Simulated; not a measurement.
Input for the program: R-B2PLYP/def2-TZVPPD on C2H2 (SMILES C#C) with ghost functions. Files ending in .json are basis or fitting sets from the Basis Set Exchange.

Input:
```yaml
crystal:
  periodic: [false, false, false]
  atoms:
    - {symbol: C, position_ang: [0.57984850, 0.20706780, -0.08788146]}
    - {symbol: C, position_ang: [-0.17331032, -0.55440019, 0.45032234]}
    - {symbol: H, position_ang: [1.24333082, 0.87422337, -0.58317410]}
    - {symbol: H, position_ang: [-0.83124366, -1.21117353, 0.97044363]}
basis:
  gaussian:
    orbitals: def2-TZVPPD.json
    ghost_atoms:
      - {symbol: O, position_ang: [-0.98883106, -0.95809852, 3.51586673]}
      - {symbol: C, position_ang: [-0.29865297, -0.09554567, 3.98787041]}
      - {symbol: O, position_ang: [0.51643671, 0.71296691, 3.30597955]}
      - {symbol: H, position_ang: [-0.25017668, 0.14123371, 5.05891226]}
      - {symbol: H, position_ang: [0.46323516, 0.49106359, 2.35391234]}
hamiltonian:
  xc: {name: B2PLYP}
magnetization: {spin_polarized: false}
correlation: {electrons: outside_noble_gas}
scf: {lower_state_search: off}
```

Task: Give the final energy of this run.

Result: -77.2935 hartree.

Task: How many basis functions does it have, and what does it roughly cost on one machine?

Result: 259 functions; around 6 core-seconds (rough).
